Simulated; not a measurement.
Input:

Input:
```yaml
crystal:
  periodic: [false, false, false]
  atoms:
    - {symbol: N, position_ang: [0.67821943, 0.21322225, 0.19325834]}
    - {symbol: C, position_ang: [-0.46105180, -0.14494793, -0.13137652]}
    - {symbol: H, position_ang: [-0.64365366, -1.11460559, -0.61374944]}
    - {symbol: H, position_ang: [-1.33757157, 0.49173741, 0.04920014]}
basis:
  gaussian:
    orbitals: def2-TZVPD
hamiltonian:
  xc: {name: PBE0}
magnetization: {spin_polarized: true, initial_magnetization: 1}
output: {forces: true}
```

Which total energy does the run end on?

-93.90384 Eh (PBE0/def2-TZVPD). The basis has 92 functions.

It need not be the lowest isomer of its formula.
